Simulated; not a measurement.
# C4H10S: geometry at several levels, part 2 of 3

Aim: geometry at several levels, for C4H10S, with the cost of each level.

Gaussian bases. Earlier steps stand in the parts before.

### Step 3. Relaxation, HF/STO-3G

The input, input.yaml:

```yaml
crystal:
  periodic: [false, false, false]
  atoms:
    - { symbol: C, position_ang: [-1.95792786, 0.95604741, -0.41650695] }
    - { symbol: C, position_ang: [-1.06102403, 0.57576531, 0.75855381] }
    - { symbol: S, position_ang: [-0.04628827, -0.92898724, 0.501389] }
    - { symbol: C, position_ang: [1.06977103, -0.40019355, -0.85328306] }
    - { symbol: C, position_ang: [2.04130648, 0.71870592, -0.48726973] }
    - { symbol: H, position_ang: [-2.60500747, 1.81958849, -0.15303292] }
    - { symbol: H, position_ang: [-1.36576276, 1.2504727, -1.30741201] }
    - { symbol: H, position_ang: [-2.60894135, 0.10741227, -0.70872683] }
    - { symbol: H, position_ang: [-1.66751294, 0.32400892, 1.65360572] }
    - { symbol: H, position_ang: [-0.40236765, 1.41964053, 1.05648377] }
    - { symbol: H, position_ang: [0.46619295, -0.13737357, -1.74845063] }
    - { symbol: H, position_ang: [1.6173482, -1.33107663, -1.11006407] }
    - { symbol: H, position_ang: [1.51107581, 1.66828321, -0.26769148] }
    - { symbol: H, position_ang: [2.63665468, 0.44907953, 0.40841619] }
    - { symbol: H, position_ang: [2.74142318, 0.92054671, -1.32568081] }
basis:
  gaussian: { orbitals: STO-3G }
hamiltonian:
  xc: hf
relax:
  f_tol: 0.004
  max_steps: 150
```

Command:

```console
> dft run input.yaml --threads 4 --pin off --max-ram 10240MiB --backend cpu --events-out ev --progress --plain --runs-dir out
```

Standard output:

```text
Warning: RAYON_NUM_THREADS=4 ignored (pool sized by the plan → 4); use --threads N
The last accepted step is kept in <dir> (removed where the run ends without a failure and the disk answers)
Engine: dft, x86_64-unknown-linux-gnu
Functional definition: HF
  exchange = exact_x
  correlation = 0
572 factors; integrals over basis functions are off by at most 1.4e-5 eV
mean field evaluation 1: about -14927.2421 eV, gradient 2.0e1 eV
mean field evaluation 2: about -14927.4583 eV, gradient 1.9e1 eV
mean field evaluation 4: about -14929.0735 eV, gradient 1.4e0 eV
mean field evaluation 8: about -14929.0814 eV, gradient 2.1e-5 eV
mean field -14929.08143863 eV, -548.6336235747 hartree, gradient 3.5e-5 eV, S^2 0.000000; 0 other end points of the search recorded, 0 dependent functions left out
the calculation of the forces begins
reference -14929.08143863 eV, -548.6336235747 hartree; 25, 25 occupied and 14, 14 virtual orbitals, 572 factors
relax step   1: F+E_penalty+E_count = -14929.08143863 eV  Δ(F+E_penalty+E_count) = +0.000e0 eV  max|allowed force component| = 1.494e0 eV/Å  Δτ_max = 0.0000 Å  (26 SCF iters, accepted)
these checks for a lower state are left out or cut short: starts, cluster_reference, orbital_swaps, neighbouring_geometries, increment
572 factors; integrals over basis functions are off by at most 1.5e-5 eV
mean field evaluation 16: about -14929.2512 eV, gradient 8.3e-6 eV
mean field -14929.25116173 eV, -548.6398607838 hartree, gradient 8.3e-6 eV, S^2 0.000000; 0 other end points of the search recorded, 0 dependent functions left out
the calculation of the forces begins
reference -14929.25116173 eV, -548.6398607838 hartree; 25, 25 occupied and 14, 14 virtual orbitals, 572 factors
relax step   2: F+E_penalty+E_count = -14929.25116173 eV  Δ(F+E_penalty+E_count) = -1.697e-1 eV  max|allowed force component| = 3.149e-1 eV/Å  Δτ_max = 0.0485 Å  (22 SCF iters, accepted)
these checks for a lower state are left out or cut short: starts, cluster_reference, orbital_swaps, neighbouring_geometries, increment
572 factors; integrals over basis functions are off by at most 1.5e-5 eV
mean field -14929.25750291 eV, -548.6400938177 hartree, gradient 7.2e-6 eV, S^2 0.000000; 0 other end points of the search recorded, 0 dependent functions left out
the calculation of the forces begins
reference -14929.25750291 eV, -548.6400938177 hartree; 25, 25 occupied and 14, 14 virtual orbitals, 572 factors
relax step   3: F+E_penalty+E_count = -14929.25750291 eV  Δ(F+E_penalty+E_count) = -6.341e-3 eV  max|allowed force component| = 6.928e-2 eV/Å  Δτ_max = 0.0357 Å  (22 SCF iters, accepted)
these checks for a lower state are left out or cut short: starts, cluster_reference, orbital_swaps, neighbouring_geometries, increment
572 factors; integrals over basis functions are off by at most 1.5e-5 eV
mean field -14929.25926319 eV, -548.6401585070 hartree, gradient 6.8e-6 eV, S^2 0.000000; 0 other end points of the search recorded, 0 dependent functions left out
the calculation of the forces begins
reference -14929.25926319 eV, -548.6401585070 hartree; 25, 25 occupied and 14, 14 virtual orbitals, 572 factors
relax step   4: F+E_penalty+E_count = -14929.25926319 eV  Δ(F+E_penalty+E_count) = -1.760e-3 eV  max|allowed force component| = 4.800e-2 eV/Å  Δτ_max = 0.0222 Å  (23 SCF iters, accepted)
these checks for a lower state are left out or cut short: starts, cluster_reference, orbital_swaps, neighbouring_geometries, increment
572 factors; integrals over basis functions are off by at most 1.5e-5 eV
mean field evaluation 32: about -14929.0514 eV, gradient 2.6e-3 eV
mean field -14929.26003053 eV, -548.6401867062 hartree, gradient 6.4e-6 eV, S^2 0.000000; 0 other end points of the search recorded, 0 dependent functions left out
the calculation of the forces begins
reference -14929.26003053 eV, -548.6401867062 hartree; 25, 25 occupied and 14, 14 virtual orbitals, 572 factors
relax step   5: F+E_penalty+E_count = -14929.26003053 eV  Δ(F+E_penalty+E_count) = -7.673e-4 eV  max|allowed force component| = 1.585e-2 eV/Å  Δτ_max = 0.0247 Å  (22 SCF iters, accepted)
these checks for a lower state are left out or cut short: starts, cluster_reference, orbital_swaps, neighbouring_geometries, increment
572 factors; integrals over basis functions are off by at most 1.5e-5 eV
mean field -14929.26068975 eV, -548.6402109320 hartree, gradient 2.4e-5 eV, S^2 0.000000; 0 other end points of the search recorded, 0 dependent functions left out
the calculation of the forces begins
reference -14929.26068975 eV, -548.6402109320 hartree; 25, 25 occupied and 14, 14 virtual orbitals, 572 factors
relax step   6: F+E_penalty+E_count = -14929.26068975 eV  Δ(F+E_penalty+E_count) = -6.592e-4 eV  max|allowed force component| = 1.418e-1 eV/Å  Δτ_max = 0.1423 Å  (27 SCF iters, accepted)
these checks for a lower state are left out or cut short: starts, cluster_reference, orbital_swaps, neighbouring_geometries, increment
572 factors; integrals over basis functions are off by at most 1.5e-5 eV
mean field -14929.26296881 eV, -548.6402946860 hartree, gradient 8.0e-6 eV, S^2 0.000000; 0 other end points of the search recorded, 0 dependent functions left out
the calculation of the forces begins
reference -14929.26296881 eV, -548.6402946860 hartree; 25, 25 occupied and 14, 14 virtual orbitals, 572 factors
relax step   7: F+E_penalty+E_count = -14929.26296881 eV  Δ(F+E_penalty+E_count) = -2.279e-3 eV  max|allowed force component| = 5.074e-2 eV/Å  Δτ_max = 0.0118 Å  (23 SCF iters, accepted)
these checks for a lower state are left out or cut short: starts, cluster_reference, orbital_swaps, neighbouring_geometries, increment
572 factors; integrals over basis functions are off by at most 1.5e-5 eV
mean field -14929.26413369 eV, -548.6403374944 hartree, gradient 2.4e-5 eV, S^2 0.000000; 0 other end points of the search recorded, 0 dependent functions left out
the calculation of the forces begins
reference -14929.26413369 eV, -548.6403374944 hartree; 25, 25 occupied and 14, 14 virtual orbitals, 572 factors
relax step   8: F+E_penalty+E_count = -14929.26413369 eV  Δ(F+E_penalty+E_count) = -1.165e-3 eV  max|allowed force component| = 4.832e-3 eV/Å  Δτ_max = 0.0384 Å  (22 SCF iters, accepted)
these checks for a lower state are left out or cut short: starts, cluster_reference, orbital_swaps, neighbouring_geometries, increment
572 factors; integrals over basis functions are off by at most 1.5e-5 eV
mean field evaluation 64: about -14929.2655 eV, gradient 1.6e-4 eV
mean field -14929.26552720 eV, -548.6403887050 hartree, gradient 2.5e-5 eV, S^2 0.000000; 0 other end points of the search recorded, 0 dependent functions left out
the calculation of the forces begins
reference -14929.26552720 eV, -548.6403887050 hartree; 25, 25 occupied and 14, 14 virtual orbitals, 572 factors
relax step   9: F+E_penalty+E_count = -14929.26552720 eV  Δ(F+E_penalty+E_count) = -1.394e-3 eV  max|allowed force component| = 3.631e-2 eV/Å  Δτ_max = 0.0906 Å  (21 SCF iters, accepted)
these checks for a lower state are left out or cut short: starts, cluster_reference, orbital_swaps, neighbouring_geometries, increment
572 factors; integrals over basis functions are off by at most 1.5e-5 eV
mean field -14929.26320214 eV, -548.6403032607 hartree, gradient 2.5e-5 eV, S^2 0.000000; 0 other end points of the search recorded, 0 dependent functions left out
the calculation of the forces begins
reference -14929.26320214 eV, -548.6403032607 hartree; 25, 25 occupied and 14, 14 virtual orbitals, 572 factors
relax step  10: F+E_penalty+E_count = -14929.26320214 eV  Δ(F+E_penalty+E_count) = +2.325e-3 eV  max|allowed force component| = 2.094e-1 eV/Å  Δτ_max = 0.1484 Å  (27 SCF iters, rejected (line search))
these checks for a lower state are left out or cut short: starts, cluster_reference, orbital_swaps, neighbouring_geometries, increment
572 factors; integrals over basis functions are off by at most 1.8e-5 eV
mean field -14929.14547482 eV, -548.6359768614 hartree, gradient 2.3e-5 eV, S^2 0.000000; 0 other end points of the search recorded, 0 dependent functions left out
the calculation of the forces begins
reference -14929.14547482 eV, -548.6359768614 hartree; 25, 25 occupied and 14, 14 virtual orbitals, 572 factors
relax step  11: F+E_penalty+E_count = -14929.14547482 eV  Δ(F+E_penalty+E_count) = +1.201e-1 eV  max|allowed force component| = 8.532e-1 eV/Å  Δτ_max = 0.0742 Å  (20 SCF iters, rejected (line search))
these checks for a lower state are left out or cut short: starts, cluster_reference, orbital_swaps, neighbouring_geometries, increment
572 factors; integrals over basis functions are off by at most 1.5e-5 eV
mean field -14929.26588602 eV, -548.6404018913 hartree, gradient 2.4e-5 eV, S^2 0.000000; 0 other end points of the search recorded, 0 dependent functions left out
the calculation of the forces begins
reference -14929.26588602 eV, -548.6404018913 hartree; 25, 25 occupied and 14, 14 virtual orbitals, 572 factors
relax step  12: F+E_penalty+E_count = -14929.26588602 eV  Δ(F+E_penalty+E_count) = -3.588e-4 eV  max|allowed force component| = 2.790e-3 eV/Å  Δτ_max = 0.0174 Å  (22 SCF iters, accepted)
these checks for a lower state are left out or cut short: starts, cluster_reference, orbital_swaps, neighbouring_geometries, increment
572 factors; integrals over basis functions are off by at most 1.5e-5 eV
mean field -14929.26630856 eV, -548.6404174194 hartree, gradient 2.4e-5 eV, S^2 0.000000; 0 other end points of the search recorded, 0 dependent functions left out
the calculation of the forces begins
reference -14929.26630856 eV, -548.6404174194 hartree; 25, 25 occupied and 14, 14 virtual orbitals, 572 factors
relax step  13: F+E_penalty+E_count = -14929.26630856 eV  Δ(F+E_penalty+E_count) = -4.225e-4 eV  max|allowed force component| = 1.324e-2 eV/Å  Δτ_max = 0.0484 Å  (22 SCF iters, accepted)
these checks for a lower state are left out or cut short: starts, cluster_reference, orbital_swaps, neighbouring_geometries, increment
572 factors; integrals over basis functions are off by at most 1.5e-5 eV
mean field evaluation 96: about -14929.0447 eV, gradient 1.6e0 eV
mean field -14929.26638193 eV, -548.6404201157 hartree, gradient 2.5e-5 eV, S^2 0.000000; 0 other end points of the search recorded, 0 dependent functions left out
the calculation of the forces begins
reference -14929.26638193 eV, -548.6404201157 hartree; 25, 25 occupied and 14, 14 virtual orbitals, 572 factors
relax step  14: F+E_penalty+E_count = -14929.26638193 eV  Δ(F+E_penalty+E_count) = -7.337e-5 eV  max|allowed force component| = 1.738e-2 eV/Å  Δτ_max = 0.0447 Å  (21 SCF iters, accepted)
these checks for a lower state are left out or cut short: starts, cluster_reference, orbital_swaps, neighbouring_geometries, increment
572 factors; integrals over basis functions are off by at most 1.5e-5 eV
mean field -14929.26642949 eV, -548.6404218636 hartree, gradient 2.4e-5 eV, S^2 0.000000; 0 other end points of the search recorded, 0 dependent functions left out
the calculation of the forces begins
reference -14929.26642949 eV, -548.6404218636 hartree; 25, 25 occupied and 14, 14 virtual orbitals, 572 factors
relax step  15: F+E_penalty+E_count = -14929.26642949 eV  Δ(F+E_penalty+E_count) = -4.756e-5 eV  max|allowed force component| = 7.411e-3 eV/Å  Δτ_max = 0.0092 Å  (23 SCF iters, accepted)
these checks for a lower state are left out or cut short: starts, cluster_reference, orbital_swaps, neighbouring_geometries, increment
572 factors; integrals over basis functions are off by at most 1.5e-5 eV
mean field -14929.26643442 eV, -548.6404220445 hartree, gradient 2.4e-5 eV, S^2 0.000000; 0 other end points of the search recorded, 0 dependent functions left out
the calculation of the forces begins
reference -14929.26643442 eV, -548.6404220445 hartree; 25, 25 occupied and 14, 14 virtual orbitals, 572 factors
relax step  16: F+E_penalty+E_count = -14929.26643442 eV  Δ(F+E_penalty+E_count) = -4.924e-6 eV  max|allowed force component| = 3.017e-3 eV/Å  Δτ_max = 0.0016 Å  (23 SCF iters, accepted)
572 factors; integrals over basis functions are off by at most 1.5e-5 eV
mean field evaluation 128: about -14929.2674 eV, gradient 7.9e-2 eV
mean field -14929.26643442 eV, -548.6404220445 hartree, gradient 2.4e-5 eV, S^2 0.000000; 1 other end points of the search recorded, 0 dependent functions left out
the calculation of the forces begins
reference -14929.26643442 eV, -548.6404220445 hartree; 25, 25 occupied and 14, 14 virtual orbitals, 572 factors
Total energy: -14929.26643442 eV, -548.6404220445 hartree
Atom 0 at    -2.141123     0.838589    -0.421919 Å, force     0.002145    -0.000227     0.002011 eV/Å
Atom 1 at    -1.056982     0.640350     0.659838 Å, force    -0.002988     0.000560     0.000096 eV/Å
Atom 2 at    -0.041737    -0.837889     0.452200 Å, force     0.000064     0.001299    -0.000700 eV/Å
Atom 3 at     1.074795    -0.282265    -0.853045 Å, force     0.003017    -0.000004    -0.000396 eV/Å
Atom 4 at     2.214979     0.645002    -0.378685 Å, force    -0.002239    -0.001638    -0.001007 eV/Å
Atom 5 at    -2.731210     1.724442    -0.203150 Å, force    -0.000085     0.000250    -0.000153 eV/Å
Atom 6 at    -1.700043     0.964162    -1.405979 Å, force    -0.000001    -0.000028    -0.000792 eV/Å
Atom 7 at    -2.810121    -0.016086    -0.457250 Å, force    -0.000515    -0.000344     0.000052 eV/Å
Atom 8 at    -1.546652     0.546651     1.626787 Å, force    -0.000052     0.000295     0.000047 eV/Å
Atom 9 at    -0.433984     1.531024     0.709847 Å, force     0.000020    -0.000603    -0.000023 eV/Å
Atom 10 at     0.520678     0.210211    -1.649505 Å, force    -0.000066    -0.000310     0.000515 eV/Å
Atom 11 at     1.515208    -1.177829    -1.286114 Å, force     0.000073     0.000117    -0.000268 eV/Å
Atom 12 at     1.826137     1.568510     0.039200 Å, force     0.000031     0.000648     0.000458 eV/Å
Atom 13 at     2.817071     0.156398     0.381597 Å, force     0.000485    -0.000271     0.000281 eV/Å
Atom 14 at     2.861924     0.900651    -1.213491 Å, force     0.000110     0.000257    -0.000122 eV/Å
Dipole moment:     0.008428     0.169235    -0.091330 e Å
```

Wall time 5.8 s (4 threads of AMD EPYC 7R43 (Zen 3), shared host); peak memory 0.1 GiB.

Step by step:

```
step  energy from step 1 (eV)  largest force component (eV/Å)
   1                   0.0000                          1.4939
   2                  -0.1697                          0.3149
   3                  -0.1761                          0.0693
   4                  -0.1778                          0.0480
   5                  -0.1786                          0.0158
   6                  -0.1793                          0.1418
   7                  -0.1815                          0.0507
   8                  -0.1827                          0.0048
   9                  -0.1841                          0.0363
  10                  -0.1818                          0.2094
  11                  -0.0640                          0.8532
  12                  -0.1844                          0.0028
  13                  -0.1849                          0.0132
  14                  -0.1849                          0.0174
  15                  -0.1850                          0.0074
  16                  -0.1850                          0.0030
```

Step 1 is the start. Steps 10, 11 were tried and not accepted.

Before: Bond lengths: C1–C2 1.526 Å, C2–S3 1.833 Å, S3–C4 1.833 Å, C4–C5 1.526 Å, C1–H6 1.111 Å, C1–H7 1.110 Å, C1–H8 1.109 Å, C2–H9 1.110 Å, C2–H10 1.111 Å, C4–H11 1.111 Å, C4–H12 1.110 Å, C5–H13 1.110 Å, C5–H14 1.109 Å, C5–H15 1.111 Å. Angles (14 of 25 angles, heavy atoms first): C1–C2–S3 114.9°, C2–S3–C4 101.8°, S3–C4–C5 114.9°, C1–C2–H9 110.9°, C1–C2–H10 111.4°, S3–C2–H9 103.3°, S3–C2–H10 109.4°, C2–C1–H6 110.7°, C2–C1–H7 111.8°, C2–C1–H8 110.9°, S3–C4–H11 109.4°, S3–C4–H12 103.3°, C5–C4–H11 111.4°, C5–C4–H12 110.9°.

After: Bond lengths: C1–C2 1.544 Å, C2–S3 1.805 Å, S3–C4 1.805 Å, C4–C5 1.544 Å, C1–H6 1.087 Å, C1–H7 1.086 Å, C1–H8 1.086 Å, C2–H9 1.088 Å, C2–H10 1.088 Å, C4–H11 1.088 Å, C4–H12 1.088 Å, C5–H13 1.086 Å, C5–H14 1.086 Å, C5–H15 1.087 Å. Angles (14 of 25 angles, heavy atoms first): C1–C2–S3 114.8°, C2–S3–C4 100.3°, S3–C4–C5 114.8°, C1–C2–H9 108.5°, C1–C2–H10 109.2°, S3–C2–H9 106.5°, S3–C2–H10 110.7°, C2–C1–H6 110.2°, C2–C1–H7 111.4°, C2–C1–H8 110.7°, S3–C4–H11 110.7°, S3–C4–H12 106.5°, C5–C4–H11 109.2°, C5–C4–H12 108.5°.

### Step 4. Relaxation, HF/6-31G*

input.yaml, as its differences from that of step 3:

```diff
@@ -19,3 +19,3 @@
 basis:
-  gaussian: { orbitals: STO-3G }
+  gaussian: { orbitals: "6-31G*" }
 hamiltonian:
```

Command:

```console
> dft run input.yaml --threads 4 --pin off --max-ram 10240MiB --backend cpu --events-out ev --progress --plain --runs-dir out
```

Standard output (excerpt; [...] marks lines left out):

```text
Warning: RAYON_NUM_THREADS=4 ignored (pool sized by the plan → 4); use --threads N
[...]
[... 1 set-up line as earlier in the session ...]
[...]
1176 factors; integrals over basis functions are off by at most 4.0e-4 eV
[...]
mean field -15096.86262882 eV, -554.7994685881 hartree, gradient 1.3e-5 eV, S^2 0.000000; 0 other end points of the search recorded, 0 dependent functions left out
[...]
reference -15096.86262882 eV, -554.7994685881 hartree; 25, 25 occupied and 74, 74 virtual orbitals, 1176 factors
[...]
Atom 10 at     0.518685    -0.047605    -1.719082 Å, force     0.000726    -0.000191     0.000963 eV/Å
Atom 11 at     1.595892    -1.281568    -1.137695 Å, force    -0.000362     0.001139     0.000443 eV/Å
Atom 12 at     1.641297     1.633304    -0.195330 Å, force     0.000499    -0.001731    -0.000443 eV/Å
Atom 13 at     2.707919     0.365379     0.383081 Å, force    -0.001043     0.000415    -0.001457 eV/Å
Atom 14 at     2.784388     0.891241    -1.294799 Å, force    -0.000016    -0.000064     0.000035 eV/Å
Dipole moment:     0.017014     0.341673    -0.184391 e Å
```

Wall time 11 s (4 threads of AMD EPYC 7R43 (Zen 3), shared host); peak memory 0.23 GiB.

Step by step:

| step | E - E(step 1) (eV) | largest force component (eV/Å) |
| --- | --- | --- |
| 1 | 0.0000 | 1.0103 |
| 2 | -0.1177 | 0.2190 |
| 3 | -0.1290 | 0.1822 |
| 4 | -0.1306 | 0.0457 |
| 5 | -0.1308 | 0.0252 |
| 6 | -0.1309 | 0.0157 |
| 7 | -0.1310 | 0.0220 |
| 8 | -0.1311 | 0.0222 |
| 9 | -0.1312 | 0.0126 |
| 10 | -0.1312 | 0.0055 |
| 11 | -0.1312 | 0.0017 |

Step 1 is the start.

Before: Bond lengths: C1–C2 1.526 Å, C2–S3 1.833 Å, S3–C4 1.833 Å, C4–C5 1.526 Å, C1–H6 1.111 Å, C1–H7 1.110 Å, C1–H8 1.109 Å, C2–H9 1.110 Å, C2–H10 1.111 Å, C4–H11 1.111 Å, C4–H12 1.110 Å, C5–H13 1.110 Å, C5–H14 1.109 Å, C5–H15 1.111 Å. Angles (14 of 25 angles, heavy atoms first): C1–C2–S3 114.9°, C2–S3–C4 101.8°, S3–C4–C5 114.9°, C1–C2–H9 110.9°, C1–C2–H10 111.4°, S3–C2–H9 103.3°, S3–C2–H10 109.4°, C2–C1–H6 110.7°, C2–C1–H7 111.8°, C2–C1–H8 110.9°, S3–C4–H11 109.4°, S3–C4–H12 103.3°, C5–C4–H11 111.4°, C5–C4–H12 110.9°.

After: Bond lengths: C1–C2 1.526 Å, C2–S3 1.819 Å, S3–C4 1.819 Å, C4–C5 1.526 Å, C1–H6 1.087 Å, C1–H7 1.085 Å, C1–H8 1.084 Å, C2–H9 1.084 Å, C2–H10 1.083 Å, C4–H11 1.083 Å, C4–H12 1.084 Å, C5–H13 1.085 Å, C5–H14 1.084 Å, C5–H15 1.087 Å. Angles (14 of 25 angles, heavy atoms first): C1–C2–S3 115.1°, C2–S3–C4 103.3°, S3–C4–C5 115.1°, C1–C2–H9 110.0°, C1–C2–H10 110.9°, S3–C2–H9 104.1°, S3–C2–H10 109.6°, C2–C1–H6 110.0°, C2–C1–H7 111.8°, C2–C1–H8 110.9°, S3–C4–H11 109.6°, S3–C4–H12 104.1°, C5–C4–H11 110.9°, C5–C4–H12 110.0°.

(Part 2 of 3 ends here.)
